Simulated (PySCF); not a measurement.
# One shape, several levels: SiHClF (SMILES F[SiH]Cl)

Aim: a comparison of 4 runs (U-r2SCAN/STO-3G, U-wB97X-V/STO-3G, UB3LYP/STO-3G, UPBE0/STO-3G) of SiHClF. 

The calculation is run with PySCF 2.14.0.

4 further runs of the same task are left out: 4 set aside as unsound or not needed.

## Step 1: Starting point

SiHClF has 4 atoms, charge 0, and is taken as a doublet. SMILES: `F[SiH]Cl`. The shape is that of a GFN2-xTB optimisation.

Bond lengths: F1–Si2 1.620 Å, Si2–Cl3 2.009 Å, Si2–H4 1.445 Å. Angles: F1–Si2–Cl3 105.9°, F1–Si2–H4 102.9°, Cl3–Si2–H4 115.7°.

## Step 2: The energy at U-r2SCAN/STO-3G (run 1)

Input file run.py:

```python
# F[SiH]Cl
from pyscf import gto, dft

mol = gto.Mole()
mol.atom = [
    ('F', (-0.992950, -0.342310, 1.062500)),
    ('Si', (-0.204890, -0.223210, -0.347440)),
    ('Cl', (1.732630, -0.546640, 0.075470)),
    ('H', (-0.534790, 1.112160, -0.790530)),
]
mol.max_memory = 1860
mol.spin = 1
mol.charge = 0
mol.verbose = 3
mol.basis = 'sto-3g'
mol.build()

mf = dft.UKS(mol)
mf.xc = 'r2scan'
mf.conv_tol = 1e-10
mf.grids.level = 5
mf.kernel()
if not mf.converged:
    mf = mf.newton().run(mf.mo_coeff, mf.mo_occ)

etot = mf.e_tot
print('E = %.10f Eh' % etot)
```

Run with:

```bash
$ OMP_NUM_THREADS=1 python run.py
```

The log of the run:

```text
WARN: HOMO -0.163204173404867 >= LUMO -0.163204173404868

converged SCF energy = -840.26934541972  <S^2> = 0.75095101  2S+1 = 2.0009508
E = -840.2693454197 Eh
```

Wall time 6 s (1 thread of Intel Xeon Platinum 8488C (Sapphire Rapids), shared host); peak memory 0.24 GiB.

## Step 3: The energy at U-wB97X-V/STO-3G (run 2)

Input file job.py:

```python
# F[SiH]Cl
from pyscf import gto, dft

mol = gto.M(
    atom='''
F     -1.876404    -0.646872     2.007834
Si    -0.387186    -0.421806    -0.656566
Cl     3.274196    -1.033000     0.142618
H     -1.010607     2.101678    -1.493885
''',
    unit='bohr',
    max_memory=1860,
    verbose=3,
    basis='sto-3g',
    spin=1,
)

mf = dft.UKS(mol, xc='wb97x-v')
mf.nlcgrids.level = 1
mf.grids.level = 5
mf.conv_tol = 1e-10
mf.kernel()
if not mf.converged:
    mf = mf.newton().run(mf.mo_coeff, mf.mo_occ)

energy = mf.e_tot
print('E = %.10f Eh' % energy)
```

Run with:

```bash
$ OMP_NUM_THREADS=1 python job.py
```

The log of the run:

```text
WARN: HOMO -0.134730127353319 >= LUMO -0.134730127353321

converged SCF energy = -840.204573570278  <S^2> = 0.75153446  2S+1 = 2.0015339
E = -840.2045735703 Eh
```

Wall time 21 s (1 thread of Intel Xeon Platinum 8488C (Sapphire Rapids), shared host); peak memory 0.23 GiB.

Run 3 isn't shown in full; the table further down has it.

## Step 4: The energy at UPBE0/STO-3G (run 4)

Input file calc.py:

```python
# F[SiH]Cl
from pyscf import gto, dft

mol = gto.M(
    atom='''
F     -0.992950    -0.342310     1.062500
Si    -0.204890    -0.223210    -0.347440
Cl     1.732630    -0.546640     0.075470
H     -0.534790     1.112160    -0.790530
''',
    verbose=4,
    max_memory=1860,
    basis='sto-3g',
    spin=1,
)

mf = dft.UKS(mol)
mf.xc = 'pbe0'
mf.conv_tol = 1e-10
mf.grids.level = 5
mf.kernel()
if not mf.converged:
    mf = mf.newton().run(mf.mo_coeff, mf.mo_occ)

etot = mf.e_tot
print('Final energy', etot)
```

Run with:

```bash
$ OMP_NUM_THREADS=1 python calc.py
```

The log of the run:

```text
PySCF version 2.14.0

[... 93 lines left out ...]
converged SCF energy = -839.989671648066  <S^2> = 0.75117592  2S+1 = 2.0011756
Final energy -839.9896716480662
```

Wall time 4.2 s (1 thread of Intel Xeon Platinum 8488C (Sapphire Rapids), shared host); peak memory 0.23 GiB.

## Step 5: Overview of the runs

```tsv
run	level	nlc grid	energy (Eh)	dipole moment (D)	HOMO energy (eV)	LUMO energy (eV)	wall time
1	U-r2SCAN/STO-3G	–	-840.269345	2.30	-2.56	-0.49	6 s
2	U-wB97X-V/STO-3G	1	-840.204574	2.48	-6.03	2.35	21 s
3	UB3LYP/STO-3G	–	-840.307381	2.30	-3.38	-0.15	5.1 s
4	UPBE0/STO-3G	–	-839.989672	2.38	-3.71	0.18	4.2 s
```

## Step 6: Results

```
                                 quantity          value
                      run 4: total energy  -839.98967 Eh
                     run 4: dipole moment         2.38 D
run 4: HOMO energy (highest over α and β)       -3.71 eV
 run 4: LUMO energy (lowest over α and β)        0.18 eV
                              run 4: ⟨S²⟩          0.751
```

The dipole moment (its size) runs from 2.30 D (U-r2SCAN/STO-3G) to 2.48 D (U-wB97X-V/STO-3G). Totals of different functionals can't be ranked against each other. In runs 1, 2, 3, 4 the basis is minimal, so the values are rough. All runs together took 37 s, the longest 21 s.
